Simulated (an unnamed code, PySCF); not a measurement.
Species: C$_{2}$H$_{2}$N, charge 0, multiplicity 2. It need not be the lowest isomer of its formula. SMILES: [CH2][N+]#[C-]
Geometry: optimised at B3LYP-D3(BJ)/def2-TZVP (unnamed code).


Quantity: enthalpy of formation at 298 K (from the atomisation energy, B3LYP-D3(BJ)/def2-TZVP harmonic zero-point and thermal terms from PySCF, and the atoms' enthalpies of formation in the G2/97 table; no spin-orbit terms, and no core term in the frozen-core levels), in eV. Cores are frozen in the correlated levels unless marked. Open shells are spin-unrestricted. No spin-orbit coupling. Non-relativistic. The coupled-cluster limit lacks core correlation, which all-electron functionals hold. CBS marks a two-point X^-3 extrapolation of the correlation energy; Hartree-Fock from the larger set. The bracket is a focal-point correction in the basis named.

```csv
level,program,enthalpy of formation at 298 K (eV)
HF/aug-cc-pVDZ,unnamed code,10.76
HF/def2-TZVPD,PySCF,10.38
```

**Question.** Predict the RI-MP2/CBS(aug-cc-pVTZ,aug-cc-pVQZ)+[CCSD(T)-MP2]/aug-cc-pVTZ result (unnamed code).

**Answer.** 3.85 eV, so HF/def2-TZVPD differs from it by 6.53 eV.
